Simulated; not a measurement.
Total energies of `OC(O)F`.

```xyz
7

O    -0.593   -1.028    0.156
C    -0.244    0.305    0.062
O     1.032    0.496   -0.393
F    -0.379    0.784    1.327
H    -0.532   -1.411   -0.724
H    -0.906    0.880   -0.593
H     1.622   -0.026    0.165
```

Total charge 0; spin multiplicity 1. The geometry is a stationary point of PBE0-D4/def2-TZVP. It is one conformer, not always the lowest. Basis def2-TZVPP.

RPA on PBE orbitals: Hartree–Fock energy of these orbitals -288.86699 Eh, correlation -1.36211 Eh (frozen core).

```json
{"functional": "LDA (SPW92)", "kind": "LDA", "energy without D4 (Eh)": "-288.27484", "D4 term (kJ/mol)": "–"}
{"functional": "PBE", "kind": "GGA", "energy without D4 (Eh)": "-290.03762", "D4 term (kJ/mol)": "-7.5"}
{"functional": "BLYP", "kind": "GGA", "energy without D4 (Eh)": "-290.28877", "D4 term (kJ/mol)": "-17.8"}
{"functional": "B97M-V", "kind": "meta-GGA with VV10", "energy without D4 (Eh)": "-290.25188", "D4 term (kJ/mol)": "–"}
{"functional": "r2SCANh", "kind": "meta-GGA hybrid, 10 %", "energy without D4 (Eh)": "-290.18435", "D4 term (kJ/mol)": "-1.8"}
{"functional": "r2SCAN0", "kind": "meta-GGA hybrid, 25 %", "energy without D4 (Eh)": "-290.16029", "D4 term (kJ/mol)": "-2.0"}
{"functional": "BHLYP", "kind": "global hybrid, 50 %", "energy without D4 (Eh)": "-290.20171", "D4 term (kJ/mol)": "-7.7"}
{"functional": "ωB97X-V", "kind": "range-separated hybrid GGA with VV10", "energy without D4 (Eh)": "-290.24156", "D4 term (kJ/mol)": "–"}
{"functional": "ωB97M-V", "kind": "range-separated hybrid meta-GGA with VV10", "energy without D4 (Eh)": "-290.25367", "D4 term (kJ/mol)": "–"}
{"functional": "PBE-QIDH", "kind": "double hybrid", "energy without D4 (Eh)": "-290.00139", "D4 term (kJ/mol)": "–"}
```

Give the same for revPBE, r2SCAN, PBE0, B3LYP, HSE06 (plane-wave form), CAM-B3LYP, LC-ωPBE, B2PLYP. (Estimate.)

The calculation gave: 
| functional | kind | energy without D4 (Eh) | D4 term (kJ/mol) |
| --- | --- | --- | --- |
| revPBE | GGA | -290.24233 | -30.7 |
| r2SCAN | meta-GGA | -290.20109 | -1.8 |
| PBE0 | global hybrid, 25 % exact exchange | -290.03885 | -6.1 |
| B3LYP | global hybrid, 20 % | -290.33886 | -12.1 |
| HSE06 (plane-wave form) | screened hybrid | -290.02626 | -5.6 |
| CAM-B3LYP | range-separated hybrid | -290.25098 | -6.0 |
| LC-ωPBE | long-range corrected hybrid | -290.17685 | – |
| B2PLYP | double hybrid | -290.15424 | – |

B3LYP takes the VWN-RPA correlation (the form of Gaussian; ORCA's B3LYP/G). HSE06 is the plane-wave form, built on full-range PBE exchange. The double hybrids freeze the cores in their second-order part.

LC-ωPBE has ω = 0.4 bohr⁻¹.

Wall times of runs on this molecule (7 atoms): LC-wPBE/def2-TZVPP single point, 1.8 s; PBE0-D4/def2-TZVPP single point, 2.1 s; wB97X-V/def2-TZVPP single point, 5 s; wB97M-V/def2-TZVPP single point, 7.5 s; PBE0-D4/def2-TZVP relaxation, 15 s; PBE0-D4/def2-TZVP vibrational analysis, 60 s. They ran on 2 threads of Arm Neoverse V1. The hosts were shared with other jobs. The program was a development build.
